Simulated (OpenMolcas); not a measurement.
# CH4BN (SMILES [H]/N=C/B): a chain of runs

Wanted: a series of 17 runs (UHF/cc-pVDZ, CASSCF(6,6)/cc-pVDZ, MC-PDFT[tLSDA](6,6)/cc-pVDZ, CASPT2[IPEA 0](6,6)/cc-pVDZ, CASPT2(6,6)/cc-pVDZ, DMRG(6,6)/cc-pVDZ, CASPT2[IPEA 0.15](6,6)/cc-pVDZ, RASSCF(6,6)/cc-pVDZ, and more) of CH4BN. 

The results are computed with OpenMolcas 26.06.

1 further run of the same task is left out (set aside as unsound or not needed).

## Step 1: Starting point

CH4BN has 7 atoms, charge 0, and is taken as a singlet. SMILES: `[H]/N=C/B`. Geometry: relaxed at GFN2-xTB.

Bond lengths: B1–C2 1.569 Å, C2–N3 1.266 Å, B1–H4 1.164 Å, B1–H5 1.168 Å, C2–H6 1.104 Å, N3–H7 1.022 Å. Angles: B1–C2–N3 120.2°, B1–C2–H6 118.7°, N3–C2–H6 121.1°, C2–B1–H4 118.9°, C2–B1–H5 119.4°, C2–N3–H7 116.1°, H4–B1–H5 121.7°.

## Step 2: A single-point energy at UHF/cc-pVDZ (RICD fitting, scramble 0.25) (run 1)

step1.input

```
>>> EXPORT MOLCAS_PRINT=2

&GATEWAY
  Coord
  7
  angstrom
  B       -0.900640       0.349110      -0.622940
  C        0.334030       0.082200       0.307470
  N        0.872860      -1.062600       0.337310
  H       -1.287890      -0.510500      -1.305570
  H       -1.406810       1.401200      -0.614740
  H        0.716330       0.908430       0.932640
  H        1.672110      -1.167850       0.965830
  Basis = cc-pVDZ
  Group = NoSym
  RICD

&SEWARD

&SCF
  UHF
  Scramble = 0.25
  PrOrbitals = 1 2
```

On the command line:

```bash
export MOLCAS_MEM=1860
pymolcas step1.input > step1.log
```

The program printed, cut to the lines that bear on the results:

```text
--- Start Module: gateway ---
[...]
--- Stop Module: gateway /rc=_RC_ALL_IS_WELL_ ---
--- Start Module: seward ---
[...]
      Basis functions           62
--- Stop Module: seward /rc=_RC_ALL_IS_WELL_ ---
--- Start Module: scf ---
[...]
       Convergence after  24 Iterations
[...]
::    Total SCF energy                               -119.2861350671
[...]
      Total spin, S                                     0.0000008736
[...]
      Total electronic charge=   22.000000
      Total            charge=   -0.000000
[...]
      Dipole Moment (debye):
      Origin of the operator (angstrom)=    0.1464   -0.2294    0.0373
                   X=  7.0847E-01               Y=  1.2932E+00               Z=  1.0637E+00           Total=  1.8182E+00
      Quadrupole Moment (debye*angstrom):
[...]
--- Stop Module: scf /rc=_RC_ALL_IS_WELL_ ---
[...]
```

It took 2.5 s on 1 thread of Arm Neoverse V2, shared host; peak memory 0.08 GiB.

## Step 3: A single-point energy at CASSCF(6,6)/cc-pVDZ (RICD fitting) (run 2)

step2.input

```
&GATEWAY
 Coord
 7
 angstrom
 B       -0.900640       0.349110      -0.622940
 C        0.334030       0.082200       0.307470
 N        0.872860      -1.062600       0.337310
 H       -1.287890      -0.510500      -1.305570
 H       -1.406810       1.401200      -0.614740
 H        0.716330       0.908430       0.932640
 H        1.672110      -1.167850       0.965830
 Basis
 cc-pVDZ
 Group
 NoSym
 RICD

&SEWARD

&RASSCF
 FileOrb
 $CurrDir/step1.UnaOrb
 Spin
 1
 Nactel
 6 0 0
 Inactive
 8
 Ras2
 6
 OrbListing
 NoCore
```

On the command line:

```bash
export MOLCAS_MEM=1860
pymolcas step2.input > step2.log
```

The program printed, cut to the lines that bear on the results:

```text
--- Start Module: gateway ---
[...]
--- Stop Module: gateway /rc=_RC_ALL_IS_WELL_ ---
--- Start Module: seward ---
[...]
      Basis functions           62
--- Stop Module: seward /rc=_RC_ALL_IS_WELL_ ---
--- Start Module: rasscf ---
[...]
      Number of active orbitals                  6
[...]
      Spin quantum number                      0.0
[...]
      Active orbitals                            6
[...]
      Number of CSFs                           175
[...]
      Number of root(s) required                 1
[...]
      Convergence after 26 iterations
[...]
      printout of CI-coefficients larger than  0.05 for root  1
      energy=    -119.364886
      conf/sym  111111     Coeff  Weight
             1  222000  -0.97318 0.94709
            11  220200   0.17551 0.03080
            26  u2du0d  -0.06879 0.00473
            31  202020   0.05739 0.00329
            46  022002   0.05163 0.00267
            51  u2ud0d  -0.06133 0.00376
      Natural orbitals and occupation numbers for root  1
      sym 1:   1.981123   1.986014   1.925527   0.075083   0.013511   0.018742
      ************************************************************************************************************************
      *                                                    Final results                                                     *
[...]
::    RASSCF root number  1 Total energy:   -119.36488551
[...]
      Total electronic charge=   22.000000
      Total            charge=   -0.000000
[...]
      Dipole Moment (debye):
      Origin of the operator (angstrom)=    0.1464   -0.2294    0.0373
                   X=  7.3379E-01               Y=  1.2014E+00               Z=  1.0520E+00           Total=  1.7574E+00
      Quadrupole Moment (debye*angstrom):
[...]
--- Stop Module: rasscf /rc=_RC_ALL_IS_WELL_ ---
[...]
```

Run time: 3.3 s. Hardware: 1 thread of Arm Neoverse V2, shared host; peak memory 0.083 GiB.

Runs 3 to 14 aren't shown in full; the table further down has their settings and results.

## Step 4: A single-point energy at PC-NEVPT2(6,6)/cc-pVDZ (RICD fitting, pt2 variant PC-NEVPT2) (run 15)

step15.input

```
&GATEWAY
 Coord
 7
 angstrom
 B       -0.900640       0.349110      -0.622940
 C        0.334030       0.082200       0.307470
 N        0.872860      -1.062600       0.337310
 H       -1.287890      -0.510500      -1.305570
 H       -1.406810       1.401200      -0.614740
 H        0.716330       0.908430       0.932640
 H        1.672110      -1.167850       0.965830
 Basis
 cc-pVDZ
 Group
 NoSym
 RICD

&SEWARD

&RASSCF
 FileOrb
 $CurrDir/step2.RasOrb
 Spin
 1
 Nactel
 6 0 0
 Inactive
 8
 Ras2
 6
 OrbListing
 NoCore

&CASPT2
 PC-NEVPT2
```

On the command line:

```bash
export MOLCAS_MEM=1860
pymolcas step15.input > step15.log
```

The program printed, cut to the lines that bear on the results:

```text
--- Start Module: gateway ---
[...]
--- Stop Module: gateway /rc=_RC_ALL_IS_WELL_ ---
[...]
      Basis functions           62
[...]
--- Start Module: rasscf ---
[...]
      Number of active orbitals                  6
[...]
      Spin quantum number                      0.0
[...]
      Active orbitals                            6
[...]
      Number of CSFs                           175
[...]
      Number of root(s) required                 1
[...]
      Convergence after  4 iterations
[...]
      printout of CI-coefficients larger than  0.05 for root  1
      energy=    -119.364886
      conf/sym  111111     Coeff  Weight
             1  222000  -0.97318 0.94709
            11  220200   0.17551 0.03080
            26  u2du0d  -0.06879 0.00473
            31  202020   0.05739 0.00329
            46  022002   0.05163 0.00267
            51  u2ud0d  -0.06133 0.00376
      Natural orbitals and occupation numbers for root  1
      sym 1:   1.981123   1.986014   1.925528   0.075082   0.013511   0.018742
      ************************************************************************************************************************
      *                                                    Final results                                                     *
[...]
::    RASSCF root number  1 Total energy:   -119.36488551
[...]
      Total electronic charge=   22.000000
      Total            charge=   -0.000000
[...]
      Dipole Moment (debye):
      Origin of the operator (angstrom)=    0.1464   -0.2294    0.0373
                   X=  7.3379E-01               Y=  1.2014E+00               Z=  1.0520E+00           Total=  1.7574E+00
      Quadrupole Moment (debye*angstrom):
[...]
--- Stop Module: rasscf /rc=_RC_ALL_IS_WELL_ ---
--- Start Module: caspt2 ---
[...]
      E2 (Variational):          -0.2870945209
[...]
      E2 (Variational):          -0.2849930677
      Total energy:            -119.6498785825
[...]
      Reference weight:           0.91682
[...]
::    PC-NEVPT2 Root  1     Total energy:   -119.65198004
[...]
--- Stop Module: caspt2 /rc=_RC_ALL_IS_WELL_ ---
[...]
```

Run time: 2 s. Hardware: 1 thread of Arm Neoverse V2, shared host; peak memory 0.084 GiB.

Run 16 isn't shown in full; the table further down has it.

[end of part 1 of 2]
